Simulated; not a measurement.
Consider vertical energies of changing the electron count of C3H6O2, SMILES C=C(O)OC (unnamed code's Python interface).

`run_ip.py`
```python
import logging
import sys

import dft as az
from rdkit import Chem
from rdkit.Chem import AllChem

logging.basicConfig(stream=sys.stdout, format="%(levelname)s:%(name)s:%(message)s")
logger = logging.getLogger("c3h6o2")
logger.setLevel(logging.INFO)


def energy(molecule, charge=0, unpaired=0):
    calc = (
        molecule.calculation()
        .basis(gaussian="def2-SVPD")
        .functional("hf")
    )
    if charge:
        calc = calc.charge(charge)
    if unpaired:
        calc = calc.spin("collinear", total=unpaired)
    report = calc.run(threads=1, pin="off").report
    if report["published_state_doubts"]:
        print("  doubts:", report["published_state_doubts"])
    return report["free_energy_ev"]

rd = Chem.AddHs(Chem.MolFromSmiles("C=C(O)OC"))
AllChem.EmbedMolecule(rd, randomSeed=138)
AllChem.UFFOptimizeMolecule(rd)
molecule = az.Crystal.molecule()
for atom, xyz in zip(rd.GetAtoms(), rd.GetConformer().GetPositions()):
    molecule = molecule.atom(atom.GetSymbol(), xyz.round(5).tolist())

parent = energy(molecule, 0, 0)
cation = energy(molecule, 1, 1)
logger.info(f"E(N)   = {parent:.5f} eV")
logger.info(f"E(N-1) = {cation:.5f} eV  (1 unpaired)")
logger.info(f"vertical ionisation energy {cation - parent:.3f} eV")
anion = energy(molecule, -1, 1)
logger.info(f"E(N+1) = {anion:.5f} eV  (1 unpaired)")
logger.info(f"vertical electron affinity {parent - anion:.3f} eV" + ("" if anion < parent else " (unbound in this basis)"))
logger.info(f"fundamental gap IP - EA = {cation + anion - 2 * parent:.3f} eV")
```

What does it cost to change the electron count at this fixed geometry?

At this unrelaxed geometry removing an electron costs 7.50 eV and an added one is unbound in this basis (by 2.05 eV).

The run itself:

Output of `python run_ip.py`:
```text
INFO:c3h6o2:E(N)   = -7253.88402 eV
INFO:c3h6o2:E(N-1) = -7246.38875 eV  (1 unpaired)
INFO:c3h6o2:vertical ionisation energy 7.495 eV
INFO:c3h6o2:E(N+1) = -7251.83813 eV  (1 unpaired)
INFO:c3h6o2:vertical electron affinity -2.046 eV (unbound in this basis)
INFO:c3h6o2:fundamental gap IP - EA = 9.541 eV
```

What to keep in mind:
- Total energies depend on the basis set; only differences at equal settings carry meaning.
- The geometry is a force-field or estimated start, not a minimum of this method, and the basis set is short of its limit. All parts are taken at fixed geometry, without zero-point energy. At an unrelaxed start these energies can be a whole eV from those at the minimum, and a small affinity can change sign.
- Hartree-Fock leaves correlation out, so bond, atomisation and ionisation energies come out well too low.
- A negative electron affinity means that the anion is unbound here; its size hangs on the basis and tends to about zero as the basis grows, and so does its part in any gap built on it.
- Timing: 31 s on 1 thread of Intel(R) Xeon(R) Platinum 8259CL CPU @ 2.50GHz (Skylake/Cascade Lake) (shared host), peak memory 0.64 GiB.
